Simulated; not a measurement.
The input, for the program:

```yaml
crystal:
  periodic: [false, false, false]
  atoms:
    - {symbol: Ti, position_ang: [0.000000, 0.000000, 0.000000]}
    - {symbol: O, position_ang: [0.000000, 0.000000, 1.899400]}
basis:
  gaussian: {orbitals: def2-TZVPP}
magnetization: {spin_polarized: true, initial_magnetization: 6}
hamiltonian: {xc: {name: r2SCAN}}
```

```sh
$ dft run in.yaml --threads 2 --pin off --events-out ev --progress --plain --max-ram 24576MiB --backend cuda --devices 0, --max-vram 18GiB
```

The program prints:

```
583 factors; their error is unknown
mean field evaluation 1: about -25131.5164 eV, gradient 7.1e1 eV
mean field evaluation 2: about -25077.3570 eV, gradient 1.3e2 eV
mean field evaluation 4: about -25151.5183 eV, gradient 1.2e1 eV
mean field evaluation 8: about -25152.2556 eV, gradient 1.6e-1 eV
mean field evaluation 16: about -25152.2516 eV, gradient 1.7e-4 eV
mean field evaluation 32: about -25152.2523 eV, gradient 9.6e-2 eV
mean field evaluation 64: about -25152.2516 eV, gradient 1.4e-6 eV
mean field evaluation 96: about -25148.9747 eV, gradient 1.7e1 eV
mean field evaluation 128: about -25151.0559 eV, gradient 5.2e0 eV
mean field evaluation 160: about -25152.1139 eV, gradient 1.8e-3 eV
mean field -25152.25157460 eV, -924.3281965582 hartree, gradient 5.1e-6 eV, S^2 12.005418; 9 other end points of the search recorded, 0 dependent functions left out
reference -25152.25159476 eV, -924.3281972989 hartree; 18, 12 occupied and 77, 83 virtual orbitals, 583 factors
Total energy: -25152.25159476 eV, -924.3281972989 hartree
```

Ran on 2 threads of AMD EPYC 7R13 with a shared H100 80 GB, shared host: 38 s wall, 0.79 GiB peak host memory.
